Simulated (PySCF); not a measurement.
# BH3F− (SMILES [H][B-]([H])([H])F) at 6 levels

Aim: a comparison of 6 runs (B2PLYP/STO-6G, UPBE0/STO-6G, MP2/STO-6G, NEVPT2(2,2)/STO-6G, CISD/STO-6G, FCI/STO-6G) of BH3F−. 

The calculation is run with PySCF 2.14.0.

10 further runs of the same task are left out: 4 that didn't finish, 6 set aside as unsound or not needed.

### 1 Starting point

BH3F−: 5 atoms, total charge -1, spin state singlet. As SMILES, `[H][B-]([H])([H])F`. The B1–F2 distance was set to 3.182 Å, away from the relaxed value. At this shape a bond of the SMILES string is far longer than usual.

Bond lengths: B1–H3 1.227 Å, B1–H4 1.228 Å, B1–H5 1.226 Å. Angles: H3–B1–H4 110.5°, H3–B1–H5 110.6°, H4–B1–H5 110.5°.

### 2 The energy at B2PLYP/STO-6G (run 1)

job.py

```python
from pyscf import gto, dft, mp

system = gto.Mole()
system.atom = '''
B   -0.015770   0.025921  -1.792799
F    0.012500  -0.020940   1.389230
H    1.144650   0.037281  -2.189939
H   -0.605970   1.038211  -2.159809
H   -0.597090  -0.978229  -2.189369
'''
system.spin = 0
system.charge = -1
system.basis = 'sto-6g'
system.verbose = 3
system.max_memory = 1860
system.build()

myscf = dft.RKS(system, xc='0.53*HF + 0.47*B88, 0.73*LYP')
myscf.grids.level = 5
myscf.conv_tol = 1e-10
myscf.kernel()
if not myscf.converged:
    myscf = myscf.newton().run(myscf.mo_coeff, myscf.mo_occ)

pt = mp.MP2(myscf, frozen=2).run()
e_final = myscf.e_tot + 0.27 * pt.e_corr
print('PT2 part  %.8f' % (0.27 * pt.e_corr))
print('E(%s) = %.9f' % ('B2PLYP', e_final))
```

On the command line:

```sh
$ OMP_NUM_THREADS=1 python job.py
```

What it wrote:

```text
converged SCF energy = -125.355768542861
E(RMP2) = -125.610461501388  E_corr = -0.254692958526791
E(SCS-RMP2) = -125.656734810399  E_corr = -0.300966267537747
PT2 part  -0.06876710
E(B2PLYP) = -125.424535642
```

Wall time 3.6 s (1 thread of Arm Neoverse V2, shared host); peak memory 0.17 GiB.

### 3 The energy at UPBE0/STO-6G (run 2)

job.py

```python
from pyscf import gto, dft

system = gto.Mole()
system.atom = [
    ('B', (-0.015770, 0.025921, -1.792799)),
    ('F', (0.012500, -0.020940, 1.389230)),
    ('H', (1.144650, 0.037281, -2.189939)),
    ('H', (-0.605970, 1.038211, -2.159809)),
    ('H', (-0.597090, -0.978229, -2.189369)),
]
system.verbose = 3
system.max_memory = 1860
system.charge = -1
system.basis = 'sto-6g'
system.build()

mf = dft.UKS(system, xc='pbe0')
mf.grids.level = 5
mf.conv_tol = 1e-10
mf.kernel()
if not mf.converged:
    mf = mf.newton().run(mf.mo_coeff, mf.mo_occ)
for _ in range(3):
    mo, _, stable, _ = mf.stability(return_status=True)
    if stable:
        break
    mf.kernel(mf.make_rdm1(mo, mf.mo_occ))

e_final = mf.e_tot
print(f'total energy: {e_final:.8f} hartree')
```

On the command line:

```sh
$ OMP_NUM_THREADS=1 python job.py
```

What it wrote:

```text
WARN: HOMO 0.603969452123186 >= LUMO 0.604082401666101

converged SCF energy = -125.461513461599  <S^2> = 0.29950952  2S+1 = 1.4825782
<class 'pyscf.dft.uks.UKS'> wavefunction has an internal instability

WARN: HOMO 0.564622403593096 >= LUMO 0.562564442190666

converged SCF energy = -125.49954339894  <S^2> = 0.70435663  2S+1 = 1.9538236
<class 'pyscf.dft.uks.UKS'> wavefunction is stable in the internal stability analysis
total energy: -125.49954340 hartree
```

Wall time 24 s (1 thread of Arm Neoverse V2, shared host); peak memory 0.38 GiB.

Runs 3 to 5 aren't shown in full; the table further down has their settings and results.

### 4 A single-point energy at FCI/STO-6G (run 6)

run.py

```python
from pyscf import gto, scf, mcscf
from pyscf import fci

molecule = gto.Mole()
molecule.atom = '''
B     -0.015770     0.025921    -1.792799
F      0.012500    -0.020940     1.389230
H      1.144650     0.037281    -2.189939
H     -0.605970     1.038211    -2.159809
H     -0.597090    -0.978229    -2.189369
'''
molecule.basis = 'sto-6g'
molecule.charge = -1
molecule.verbose = 4
molecule.max_memory = 1860
molecule.build()

mf = scf.RHF(molecule)
mf.conv_tol = 1e-10
mf.kernel()
if not mf.converged:
    mf = mf.newton().run(mf.mo_coeff, mf.mo_occ)

cas = mcscf.CASCI(mf, mf.mo_coeff.shape[-1] - 2, (molecule.nelec[0] - 2, molecule.nelec[1] - 2))  # full CI above the frozen core
cas.fcisolver = fci.direct_spin0.FCI(molecule)  # even spin states alone
cas.kernel()
print('<S^2> = %.4f' % cas.fcisolver.spin_square(cas.ci, cas.ncas, cas.nelecas)[0])
energy = cas.e_tot
print('E(%s) = %.9f' % ('FCI', energy))
```

On the command line:

```sh
$ OMP_NUM_THREADS=1 python run.py
```

What it wrote:

```text
PySCF version 2.14.0

[... 55 lines left out ...]
converged SCF energy = -124.904407401938
[... 1 line left out ...]
******** <class 'pyscf.mcscf.casci.CASCI'> ********
CAS (7e+7e, 11o), ncore = 2, nvir = 0
natorb = False
canonicalization = True
sorting_mo_energy = False
******** <class 'pyscf.fci.direct_spin0.FCISolver'> ********
max. cycles = 100
conv_tol = 1e-10
davidson only = False
linear dependence = 1e-14
level shift = 0.001
max iter space = 12
nroots = 1
pspace_size = 400
spin = None
Density matrix diagonal elements [1.99974823 1.97781801 1.97357888 1.97350084 1.99999121 1.99999119
 1.1650213  0.83853217 0.0240714  0.02399444 0.02375232]
CASCI converged
CASCI E = -125.100973126420  E(CI) = -38.8164424681056  S^2 = 0.0000000
<S^2> = 0.0000
E(FCI) = -125.100973126
```

It took 1.6 s on 1 thread of Arm Neoverse V2, shared host; peak memory 0.14 GiB.

### 5 All runs side by side

```
run               level  frozen core orbitals  follow instability  energy (Eh)  HOMO energy (eV)  LUMO energy (eV)  HOMO–LUMO gap (eV)  wall time
  1       B2PLYP/STO-6G                     2                   –  -125.424536              5.73              9.46                3.73      3.6 s
  2        UPBE0/STO-6G                     –                 yes  -125.499543              5.84              8.05                2.21       24 s
  3          MP2/STO-6G                     2                   –  -125.012518              5.07             11.48                6.41     0.68 s
  4  NEVPT2(2,2)/STO-6G                     –                   –  -125.083594              5.07             11.48                6.41     0.72 s
  5         CISD/STO-6G                     2                   –  -125.069375              5.07             11.48                6.41      0.7 s
  6          FCI/STO-6G                     2                   –  -125.100973              5.07             11.48                6.41      1.6 s
```

### 6 Results

| quantity | value |
| --- | --- |
| run 6: total energy | -125.10097 Eh |
| run 6: HOMO energy (Hartree–Fock orbitals) | 5.07 eV |
| run 6: LUMO energy (Hartree–Fock orbitals) | 11.48 eV |
| run 6: HOMO–LUMO gap (to an unbound level, set by the basis) | 6.41 eV |
| run 6: correlation energy (2 core orbitals frozen) | -196.6 mEh |

What this shows: Against full CI in this basis: MP2 +88.5 mEh; CISD +31.6 mEh. Totals of different functionals can't be ranked against each other. In runs 1, 2, 3, 4, 5, 6 the HOMO lies above zero, so the outermost electron may be held by the basis alone. In runs 1, 2, 3, 4, 5, 6 the basis is minimal, so the values are rough. Spin contamination of the reference: run 2 ⟨S²⟩ = 0.70. Where it is this large, the reference is a mixture of spin states, and values that rest on it are in doubt. All runs together took 31 s, the longest 24 s.
